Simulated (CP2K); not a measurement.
# Pade/SZV-MOLOPT-SR-GTH (core potential) run of C2H4F2 (SMILES FCCF)

Aim: the vertical ionisation energy of C2H4F2 at Pade/SZV-MOLOPT-SR-GTH (core potential), from 2 runs. 

Program for the calculation: CP2K 2026.2.

1 further run of the same task is left out (set aside as unsound or not needed).

### Step 1. Starting point

C2H4F2 has 8 atoms, charge 0, and is taken as a singlet. As SMILES, `FCCF`. Geometry: relaxed at PBE0-D4/def2-TZVP. This is one conformer, not always the lowest.

Bond lengths: F1–C2 1.378 Å, C2–C3 1.498 Å, C3–F4 1.378 Å, C2–H5 1.094 Å, C2–H6 1.095 Å, C3–H7 1.095 Å, C3–H8 1.094 Å. Some angles: F1–C2–C3 110.9°, C2–C3–F4 110.9°, F1–C2–H5 108.2°, F1–C2–H6 108.3°, C3–C2–H5 110.5°, C3–C2–H6 109.4°, C2–C3–H7 109.4°, C2–C3–H8 110.5°, F4–C3–H7 108.3°, F4–C3–H8 108.2°.

### Step 2. The energy at Pade/SZV-MOLOPT-SR-GTH (core potential)

molecule.xyz reads:

```xyz
8

F     -1.312370     0.775570     0.874010
C     -0.115750     0.716060     0.193200
C      0.217900    -0.696080    -0.177380
F     -0.618130    -1.153280    -1.172850
H     -0.201180     1.337840    -0.702830
H      0.670250     1.117960     0.841860
H      1.248900    -0.742470    -0.544780
H      0.110390    -1.355610     0.688780
```

calc.inp reads:

```
&GLOBAL
  PROJECT_NAME calc
  RUN_TYPE ENERGY
  PRINT_LEVEL MEDIUM
&END GLOBAL

&FORCE_EVAL
  METHOD Quickstep
  &DFT
    BASIS_SET_FILE_NAME BASIS_MOLOPT
    POTENTIAL_FILE_NAME GTH_POTENTIALS
    CHARGE 0
    MULTIPLICITY 1
    &QS
      METHOD GPW
      EPS_DEFAULT 1.0E-10
    &END QS
    ! real-space grids
    &MGRID
      CUTOFF 400
      REL_CUTOFF 50
      NGRIDS 4
    &END MGRID
    &POISSON
      PERIODIC NONE
      POISSON_SOLVER WAVELET
    &END POISSON
    &SCF
      SCF_GUESS ATOMIC
      EPS_SCF 1.0E-06
      MAX_SCF 40
      &OT ON
        MINIMIZER DIIS
        PRECONDITIONER FULL_ALL
      &END OT
      &OUTER_SCF
        EPS_SCF 1.0E-06
        MAX_SCF 8
      &END OUTER_SCF
    &END SCF
    &XC
      &XC_FUNCTIONAL PADE
      &END XC_FUNCTIONAL
    &END XC
    ! extra output
    &PRINT
      &MOMENTS
        PERIODIC F
        REFERENCE COM
        MAX_MOMENT 1
      &END MOMENTS
      &MO_CUBES
        NLUMO 5
        NHOMO -1
        WRITE_CUBE F
      &END MO_CUBES
      &HIRSHFELD OFF
      &END HIRSHFELD
    &END PRINT
  &END DFT
  ! atoms, cell and kinds
  &SUBSYS
    &CELL
      ABC [angstrom] 12.7 12.7 12.7
      PERIODIC NONE
    &END CELL
    &TOPOLOGY
      COORD_FILE_NAME molecule.xyz
      COORD_FILE_FORMAT XYZ
      &CENTER_COORDINATES
      &END CENTER_COORDINATES
    &END TOPOLOGY
    &KIND F
      BASIS_SET SZV-MOLOPT-SR-GTH-q7
      POTENTIAL GTH-PADE-q7
    &END KIND
    &KIND C
      BASIS_SET SZV-MOLOPT-SR-GTH-q4
      POTENTIAL GTH-PADE-q4
    &END KIND
    &KIND H
      BASIS_SET SZV-MOLOPT-SR-GTH-q1
      POTENTIAL GTH-PADE-q1
    &END KIND
  &END SUBSYS
&END FORCE_EVAL
```

Launch:

```sh
$ OMP_NUM_THREADS=1 cp2k.psmp calc.inp > calc.out
```

Standard output, cut to the lines that bear on the results:

```text
CP2K| version string:                                       CP2K version 2026.2
[...]
 GLOBAL| Method name                                                        CP2K
[...]
 GLOBAL| Run type                                                         ENERGY
[...]
 DFT| Spin restricted Kohn-Sham (RKS) calculation                            RKS
 DFT| Multiplicity                                                             1
[...]
 DFT| Charge                                                                   0
[...]
 FUNCTIONAL| PADE:
 QS| Method:                                                                 GPW
[...]
 QS| Density cutoff [a.u.]:                                                200.0
[...]
 QS| Relative density cutoff [a.u.]:                                        25.0
[...]
                             - Atoms:                                          8
[...]
                             - Spherical basis functions:                     20
[...]
 Number of electrons:                                                         26
[...]
     1 OT DIIS     0.15E+00    2.3     0.25795154       -59.9292598830 -5.99E+01
[...]
    29 OT DIIS     0.15E+00    1.7     0.00000070       -61.9898748043 -1.02E-11
  *** SCF run converged in    29 steps ***
[...]
  Overlap energy of the core charge distribution:               0.00000213095552
  Self energy of the core charge distribution:               -158.02868528834065
  Core Hamiltonian energy:                                     46.86266662876596
  Hartree energy:                                              63.21884682833882
  Exchange-correlation energy:                                -14.04270510405332
  Total energy:                                               -61.98987480433367
[...]
                     Mulliken Population Analysis
 #  Atom  Element  Kind  Atomic population                           Net charge
       1     F        1          7.324937                             -0.324937
       2     C        2          3.995873                              0.004127
       3     C        2          3.995873                              0.004127
       4     F        1          7.324911                             -0.324911
       5     H        3          0.836892                              0.163108
       6     H        3          0.842312                              0.157688
       7     H        3          0.842309                              0.157691
       8     H        3          0.836893                              0.163107
 # Total charge                             26.000000                  0.000000
[...]
  Dipole moment [Debye]
    X=  0.3207216E+01 Y=  0.6273739E+00 Z=  0.4963496E+00  Total=      3.3054793
[...]
 HOMO - LUMO gap [eV] :   10.476378
 ENERGY| Total FORCE_EVAL ( QS ) energy [hartree]            -61.989874804333667
[...]
```

It took 53 s on 1 thread of Arm Neoverse V1, shared host; peak memory 1.3 GiB.

### Step 3. The doublet cation at the same level

qs.inp reads:

```
&GLOBAL
 PROJECT qs
 RUN_TYPE ENERGY
 PRINT_LEVEL MEDIUM
&END GLOBAL

&FORCE_EVAL
 METHOD QUICKSTEP
 &DFT
  BASIS_SET_FILE_NAME BASIS_MOLOPT
  POTENTIAL_FILE_NAME GTH_POTENTIALS
  CHARGE 1
  MULTIPLICITY 2
  UKS T
  &QS
   METHOD GPW
   EPS_DEFAULT 1.0E-10
  &END QS
  &MGRID
   CUTOFF 400
   REL_CUTOFF 50
   NGRIDS 4
  &END MGRID
  ! no periodic images
  &POISSON
   PERIODIC NONE
   POISSON_SOLVER WAVELET
  &END POISSON
  ! SCF settings
  &SCF
   SCF_GUESS ATOMIC
   EPS_SCF 1.0E-06
   MAX_SCF 50
   &OT
    MINIMIZER CG
    PRECONDITIONER FULL_ALL
   &END OT
   &OUTER_SCF
    EPS_SCF 1.0E-06
    MAX_SCF 8
   &END OUTER_SCF
  &END SCF
  ! functional
  &XC
   &XC_FUNCTIONAL PADE
   &END XC_FUNCTIONAL
  &END XC
  ! extra output
  &PRINT
   &MOMENTS
    PERIODIC F
    REFERENCE COM
    MAX_MOMENT 1
   &END MOMENTS
   &MO_CUBES
    NLUMO 3
    NHOMO -1
    WRITE_CUBE F
   &END MO_CUBES
   &HIRSHFELD OFF
   &END HIRSHFELD
  &END PRINT
 &END DFT
 &SUBSYS
  &CELL
   ABC 12.7 12.7 12.7
   PERIODIC NONE
  &END CELL
  &COORD
   UNIT bohr
   F     -2.4800199     1.4656149     1.6516395
   C     -0.2187358     1.3531573     0.3650951
   C      0.4117713    -1.3154006    -0.3351996
   F     -1.1680964    -2.1793833    -2.2163653
   H     -0.3801751     2.5281512    -1.3281562
   H      1.2665889     2.1126382     1.5908848
   H      2.3600790    -1.4030650    -1.0294850
   H      0.2086069    -2.5617316     1.3016056
  &END COORD
  &TOPOLOGY
   &CENTER_COORDINATES
   &END CENTER_COORDINATES
  &END TOPOLOGY
  &KIND F
   BASIS_SET SZV-MOLOPT-SR-GTH-q7
   POTENTIAL GTH-PADE-q7
  &END KIND
  &KIND C
   BASIS_SET SZV-MOLOPT-SR-GTH-q4
   POTENTIAL GTH-PADE-q4
  &END KIND
  &KIND H
   BASIS_SET SZV-MOLOPT-SR-GTH-q1
   POTENTIAL GTH-PADE-q1
  &END KIND
 &END SUBSYS
&END FORCE_EVAL
```

Launch:

```sh
$ OMP_NUM_THREADS=1 cp2k.psmp -i qs.inp > qs.out 2>&1
```

Standard output, cut to the lines that bear on the results:

```text
CP2K| version string:                                       CP2K version 2026.2
[...]
 GLOBAL| Method name                                                        CP2K
[...]
 GLOBAL| Run type                                                         ENERGY
[...]
 DFT| Spin unrestricted (spin-polarized) Kohn-Sham calculation               UKS
 DFT| Multiplicity                                                             2
[...]
 DFT| Charge                                                                   1
[...]
 FUNCTIONAL| PADE:
 QS| Method:                                                                 GPW
[...]
 QS| Density cutoff [a.u.]:                                                200.0
[...]
 QS| Relative density cutoff [a.u.]:                                        25.0
[...]
                             - Atoms:                                          8
[...]
                             - Spherical basis functions:                     20
[...]
 Number of electrons:                                                         13
[...]
     1 OT CG       0.15E+00    3.1     0.15498689       -59.5117185832 -5.95E+01
[...]
    49 OT CG       0.16E+00    2.8     0.00000096       -61.5561393441 -8.92E-11
  *** SCF run converged in    49 steps ***
[...]
  Overlap energy of the core charge distribution:               0.00000213095599
  Self energy of the core charge distribution:               -158.02868528834065
  Core Hamiltonian energy:                                     44.97192486184150
  Hartree energy:                                              64.88959944976179
  Exchange-correlation energy:                                -13.38898049828516
  Total energy:                                               -61.55613934406652
[...]
  Dipole moment [Debye]
    X=  0.4259242E+01 Y=  0.8329154E+00 Z=  0.6588494E+00  Total=      4.3896440
[...]
 HOMO - LUMO gap [eV] :    0.043296
 ENERGY| Total FORCE_EVAL ( QS ) energy [hartree]            -61.556139344066516
[...]
```

Wall time 3.9 min (1 thread of Arm Neoverse V1, shared host); peak memory 1.4 GiB.

### Step 4. Summary of results

Level: Pade/SZV-MOLOPT-SR-GTH (core potential).

| quantity | value |
| --- | --- |
| singlet C2H4F2: total energy | -61.98987 Eh |
| singlet C2H4F2: dipole moment | 3.31 D |
| singlet C2H4F2: HOMO energy | -7.00 eV |
| singlet C2H4F2: LUMO energy | 3.48 eV |
| singlet C2H4F2: HOMO–LUMO gap | 10.48 eV |
| doublet cation: total energy | -61.55614 Eh |
| doublet cation: HOMO energy (highest over α and β) | -16.53 eV |
| doublet cation: LUMO energy (lowest over α and β) | -16.49 eV |
| doublet cation: ⟨S²⟩ | 0.750 |
| vertical ionisation energy (to the doublet cation) | 11.803 eV |

What this shows: The vertical ionisation energy comes to 11.80 eV (1139 kJ/mol). The negative HOMO energy of the first species, 7.00 eV, lies 4.80 eV below that difference. In a minimal basis such a difference can be off by several eV, whatever the method.
